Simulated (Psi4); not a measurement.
# LiCl (SMILES [Li][Cl]): M06-L/cc-pVTZ (sweep point 4)

Aim: the vertical ionisation energy of LiCl at M06-L/cc-pVTZ (sweep point 4), from 2 runs. The job is set up through a Python script.

The calculation is run with Psi4 1.11.

4 further runs of the same task are left out: 4 set aside as unsound or not needed.

### Step 1. The structure to begin with

The species is LiCl (2 atoms), meant as a singlet with charge 0. As SMILES, `[Li][Cl]`. Geometry: relaxed at PBE0-D4/def2-TZVP.

Bond lengths: Li1–Cl2 2.014 Å.

### Step 2. A single-point energy at M06-L/cc-pVTZ (sweep point 4)

The input, clli.py:

```python
import psi4

psi4.set_memory('1600 MB')
psi4.set_num_threads(1)
psi4.core.set_output_file('clli.out', False)

molecule = psi4.geometry("""
0 1
Li     1.61960867    -0.57846406     0.81409401
Cl    -1.61960867     0.57846406    -0.81409401
units au
symmetry c1
""")

psi4.set_options(dict(puream=True, scf_type='pk', dft_radial_points=50, dft_spherical_points=194))

result = psi4.energy("m06-l/cc-pVTZ")
print(f'm06-l/cc-pVTZ energy: {result:.10f} Eh')
for k, v in sorted(psi4.core.scalar_variables().items()):
    print(f'{k:45s} {v:18.10f}')
```

Command:

```console
$ python clli.py
```

clli.out:

```text
[...]
  Running in c1 symmetry.
[...]
  Nuclear repulsion =   13.401573309362261
[...]
  Multiplicity = 1
[...]
  Nalpha       = 10
  Nbeta        = 10
[...]
    Number of basis functions: 64
[...]
   @RKS iter   1:  -467.72841380175754   -2.41931e-01   6.48439e-03 DIIS/ADIIS
[...]
   @RKS iter   7:  -467.81904316912858   -1.78254e-07   6.21870e-07 DIIS
[...]
    Orbital Energies [Eh]
    ---------------------
    Doubly Occupied:
       1A   -101.087055     2A     -9.305022     3A     -7.010668
       4A     -7.009985     5A     -7.009985     6A     -1.960807
       7A     -0.675247     8A     -0.241669     9A     -0.219988
      10A     -0.219988
[...]
  @RKS Final Energy:  -467.81904316912858
   => Energetics <=
    Nuclear Repulsion Energy =             13.4015733093622611
    One-Electron Energy =                -673.9123353009472339
    Two-Electron Energy =                 222.9184950322427312
    DFT Exchange-Correlation Energy =     -30.2267762097862693
    Empirical Dispersion Energy =           0.0000000000000000
    VV10 Nonlocal Energy =                  0.0000000000000000
    Total Energy =                       -467.8190431691285767
[...]
 Multipole Moments:
 ------------------------------------------------------------------------------------
     Multipole            Electronic (a.u.)      Nuclear  (a.u.)        Total (a.u.)
 ------------------------------------------------------------------------------------
 L = 1.  Multiply by 2.5417464519 to convert [e a0] to [Debye]
 Dipole X            :         -0.0000000            0.0000000           -0.0000000
 Dipole Y            :          0.0000000           -0.0000000            0.0000000
 Dipole Z            :          4.0772160           -1.3020944            2.7751216
 Magnitude           :                                                    2.7751216
[...]
```

Standard output:

```text
m06-l/cc-pVTZ energy: -467.8190431691 Eh
CURRENT ENERGY                                   -467.8190431691
CURRENT REFERENCE ENERGY                         -467.8190431691
DD SOLVATION ENERGY                                 0.0000000000
DFT FUNCTIONAL TOTAL ENERGY                      -467.8190431691
DFT TOTAL ENERGY                                 -467.8190431691
DFT VV10 ENERGY                                     0.0000000000
DFT XC ENERGY                                     -30.2267762098
GRID ELECTRONS ALPHA                               10.0000154270
GRID ELECTRONS BETA                                10.0000154270
GRID ELECTRONS TOTAL                               20.0000308540
NUCLEAR REPULSION ENERGY                           13.4015733094
ONE-ELECTRON ENERGY                              -673.9123353009
PCM POLARIZATION ENERGY                             0.0000000000
PE ENERGY                                           0.0000000000
SCF ITERATION ENERGY                             -467.8190431691
SCF ITERATIONS                                      7.0000000000
SCF TOTAL ENERGY                                 -467.8190431691
TWO-ELECTRON ENERGY                               222.9184950322
XC GRID RADIAL POINTS                              50.0000000000
XC GRID SPHERICAL POINTS                          194.0000000000
XC GRID TOTAL POINTS                            19166.0000000000
```

It took 5.4 s on 1 thread of Intel Xeon at 2.70GHz, shared host; peak memory 0.54 GiB.

### Step 3. The doublet cation at the same level

The input, run.py:

```python
import psi4

psi4.set_memory(1600000000)
psi4.set_num_threads(1)
psi4.set_output_file('output.dat', False)

m = psi4.geometry("""
1 2
Li     1.61960867    -0.57846406     0.81409401
Cl    -1.61960867     0.57846406    -0.81409401
units bohr
symmetry c1
""")

psi4.set_options({
    'basis': 'cc-pVTZ',
    'reference': 'uks',
    'puream': True,
    'scf_type': 'pk',
    'dft_radial_points': 50,
    'dft_spherical_points': 194,
    'maxiter': 100,
})

e, wfn = psi4.energy('M06-L', return_wfn=True)
print(f'M06-L energy: {e:.10f} Eh')
```

Command:

```console
$ python run.py
```

output.dat:

```text
[...]
  Running in c1 symmetry.
[...]
  Nuclear repulsion =   13.401573309362261
[...]
  Multiplicity = 2
[...]
  Nalpha       = 10
  Nbeta        = 9
[...]
    Number of basis functions: 64
[...]
   @UKS iter   1:  -467.43719429088895    4.92882e-02   2.96811e-03 DIIS/ADIIS
[...]
   @UKS iter  11:  -467.44923879871948    1.10495e-07   7.27584e-07 DIIS
[...]
   @S^2 Observed:                7.541844120E-01
[...]
    Orbital Energies [Eh]
    ---------------------
    Alpha Occupied:
       1A   -101.496379     2A     -9.706583     3A     -7.430248
       4A     -7.407758     5A     -7.406521     6A     -2.217244
       7A     -1.064343     8A     -0.618839     9A     -0.594446
      10A     -0.569951
    Alpha Virtual:
      11A     -0.238669    12A     -0.172789    13A     -0.166823
      14A     -0.131627    15A     -0.075341    16A     -0.070290
      17A     -0.066347    18A     -0.043342    19A     -0.036445
      20A     -0.036291    21A     -0.011180    22A     -0.003789
      23A      0.036169    24A      0.042834    25A      0.085516
[...]
  @UKS Final Energy:  -467.44923879871948
   => Energetics <=
    Nuclear Repulsion Energy =             13.4015733093622611
    One-Electron Energy =                -666.5564544917991725
    Two-Electron Energy =                 215.6468573282937484
    DFT Exchange-Correlation Energy =     -29.9412149445762772
    Empirical Dispersion Energy =           0.0000000000000000
    VV10 Nonlocal Energy =                  0.0000000000000000
    Total Energy =                       -467.4492387987194775
[...]
 Multipole Moments:
 ------------------------------------------------------------------------------------
     Multipole            Electronic (a.u.)      Nuclear  (a.u.)        Total (a.u.)
 ------------------------------------------------------------------------------------
 L = 1.  Multiply by 2.5417464519 to convert [e a0] to [Debye]
 Dipole X            :          0.0000000            0.0000000            0.0000000
 Dipole Y            :         -0.0000000           -0.0000000           -0.0000000
 Dipole Z            :          3.8086555           -1.3020944            2.5065611
 Magnitude           :                                                    2.5065611
[...]
```

On the terminal:

```text
M06-L energy: -467.4492387987 Eh
```

Wall time 6.9 s (1 thread of Intel Xeon at 2.70GHz, shared host); peak memory 0.54 GiB.

### Step 4. What came out

Level: M06-L/cc-pVTZ (sweep point 4).

| quantity | value |
| --- | --- |
| singlet LiCl: total energy | -467.81904 Eh |
| singlet LiCl: dipole moment | 7.05 D |
| singlet LiCl: HOMO energy | -5.99 eV |
| singlet LiCl: LUMO energy | -1.81 eV |
| singlet LiCl: HOMO–LUMO gap | 4.17 eV |
| doublet cation: total energy | -467.44924 Eh |
| doublet cation: HOMO energy (highest over α and β) | -14.79 eV |
| doublet cation: LUMO energy (lowest over α and β) | -14.00 eV |
| doublet cation: ⟨S²⟩ | 0.754 |
| vertical ionisation energy (to the doublet cation) | 10.063 eV |

What this shows: Removing an electron at fixed nuclei costs 10.06 eV (971 kJ/mol). The negative HOMO energy of the first species, 5.99 eV, lies 4.08 eV below that difference.
